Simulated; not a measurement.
The input, for the program:

```yaml
crystal:
  periodic: [false, false, false]
  atoms:
    - {symbol: B, position_ang: [0.104529, -0.197719, 0.750879]}
    - {symbol: F, position_ang: [-0.060345, 0.077310, -0.510780]}
    - {symbol: H, position_ang: [0.016275, 0.663495, 1.573758]}
basis:
  gaussian: {orbitals: cc-pVDZ}
magnetization: {spin_polarized: false, initial_magnetization: 1}
correlation: {method: bccd, electrons: outside_noble_gas}
accuracy: high
output: {forces: true}
```

```sh
$ dft run in.yaml --threads 1 --pin off --events-out ev --progress --plain --max-ram 2393MiB
```

Output:

```
643 factors; integrals over basis functions are off by at most 3.2e-9 eV
mean field evaluation 1: about -3391.4149 eV, gradient 2.1e1 eV
mean field evaluation 2: about -3391.4164 eV, gradient 2.1e1 eV
mean field evaluation 4: about -3392.7533 eV, gradient 2.1e0 eV
mean field evaluation 8: about -3392.7943 eV, gradient 1.1e-1 eV
mean field evaluation 16: about -3392.4261 eV, gradient 1.3e1 eV
mean field evaluation 32: about -3390.0433 eV, gradient 2.4e-4 eV
mean field -3392.79442649 eV, -124.6828954550 hartree, gradient 1.7e-8 eV, S^2 0.750000; 1 other end points of the search recorded, 0 dependent functions left out
determinant -3392.79442649 eV, -124.6828954550 hartree, with singles and doubles -3400.01784177 eV, -124.9483510702 hartree
determinant -3390.04325886 eV, -124.5817919091 hartree, with singles and doubles -3397.58094520 eV, -124.8587967730 hartree
2 core orbitals not correlated: weight in the atoms' cores, before any rotation towards them, 1.000 or more for the frozen orbitals, at most 0.000 for the correlated occupied ones
reference -3392.79442649 eV, -124.6828954550 hartree; 6, 5 occupied and 25, 26 virtual orbitals, 643 factors
second order -6.83120577 eV of doubles, -0.02141273 eV of singles
cycle   1  -7.20058666 eV  change    2.3e-2 eV  update   1.1e-2
cycle   2  -7.19949799 eV  change    1.1e-3 eV  update   3.4e-3
cycle   3  -7.20092723 eV  change   -1.4e-3 eV  update   1.1e-3
cycle   4  -7.19985622 eV  change    1.1e-3 eV  update   3.5e-4
cycle   5  -7.20004897 eV  change   -1.9e-4 eV  update   1.8e-4
cycle   6  -7.20014871 eV  change   -1.0e-4 eV  update   6.4e-5
cycle   7  -7.20013342 eV  change    1.5e-5 eV  update   2.3e-5
cycle   8  -7.20013223 eV  change    1.2e-6 eV  update   8.3e-6
cycle   9  -7.20013286 eV  change   -6.4e-7 eV  update   2.5e-6
cycle  10  -7.20013250 eV  change    3.7e-7 eV  update   8.0e-7
cycle  11  -7.20013245 eV  change    4.2e-8 eV  update   2.7e-7
cycle  12  -7.20013249 eV  change   -3.2e-8 eV  update   9.3e-8
cycle  13  -7.20013250 eV  change   -9.7e-9 eV  update   3.4e-8
cycle  14  -7.20013248 eV  change    1.5e-8 eV  update   1.8e-8
cycle  15  -7.20013231 eV  change    1.7e-7 eV  update   6.5e-8
cycle  16  -7.20013232 eV  change   -6.3e-9 eV  update   2.4e-8
cycle  17  -7.20013230 eV  change    1.4e-8 eV  update   8.5e-9
cycle  18  -7.20013231 eV  change   -3.1e-9 eV  update   3.9e-9
cycle  19  -7.20013231 eV  change   9.7e-10 eV  update   1.2e-9
the calculation of the forces begins
Total energy: -3399.99455880 eV, -124.9474954368 hartree
Atom 0 at     0.104529    -0.197719     0.750879 Å, force     0.155152    -0.523050     0.632797 eV/Å
Atom 1 at    -0.060345     0.077310    -0.510780 Å, force    -0.128442     0.158798    -1.099245 eV/Å
Atom 2 at     0.016275     0.663495     1.573758 Å, force    -0.026710     0.364253     0.466448 eV/Å
Dipole moment:    -0.002829     0.053337     0.080366 e Å
```

Forces (eV/Å):
```
B    0.155 -0.523  0.633
F   -0.128  0.159 -1.099
H   -0.027  0.364  0.466
```

Ran on 1 thread of Arm Neoverse V1, shared host: 4.6 s wall, 0.16 GiB peak host memory.
